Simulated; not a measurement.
Input file for the program: FCI/cc-pV(D+d)Z on SiH, 2S+1 = 2, a point of a bond scan (R = 1.835 Å). Files ending in .json are basis or fitting sets from the Basis Set Exchange.

Input:
```yaml
crystal:
  periodic: [false, false, false]
  atoms:
    - {symbol: Si, position_ang: [-0.00000000, -0.00000000, -0.10197149]}
    - {symbol: H, position_ang: [0.00000000, 0.00000000, 1.73351532]}
basis:
  gaussian:
    orbitals: cc-pV_D+d_Z.json
magnetization: {spin_polarized: false, initial_magnetization: 1}
correlation: {method: fci, electrons: outside_noble_gas}
```

Output:

```
WARN dft: RAYON_NUM_THREADS=1 ignored (pool sized by the plan → 1); use --threads N
Functional definition: HF
integrals: 0.01 GiB planned
502 factors; integrals over basis functions are off by at most 1.6e-7 eV
mean field: 0.06 GiB planned
mean field evaluation 1: about -7874.8625 eV, gradient 6.1e0 eV
mean field evaluation 2: about -7874.8627 eV, gradient 6.1e0 eV
mean field evaluation 4: about -7875.1755 eV, gradient 4.8e-1 eV
mean field evaluation 8: about -7875.1775 eV, gradient 9.8e-5 eV
mean field evaluation 16: about -7875.1775 eV, gradient 2.0e-6 eV
mean field -7875.17753847 eV, -289.4074365517 hartree, gradient 9.9e-7 eV, S^2 0.750000; 2 other end points of the search recorded, 0 dependent functions left out
mean field evaluation 32: about -7874.4544 eV, gradient 4.3e0 eV
5 core orbitals not correlated
reference -7875.17753847 eV, -289.4074365517 hartree; 3, 2 occupied and 20, 21 virtual orbitals, 502 factors
configuration interaction: 0.09 GiB planned
state -7877.89764072 eV, -289.5073984656 hartree
Total energy: -7877.89764072 eV, -289.5073984656 hartree
```

The calculation finished and met its thresholds.

Cost: about 1.1 core-seconds (a rough figure).
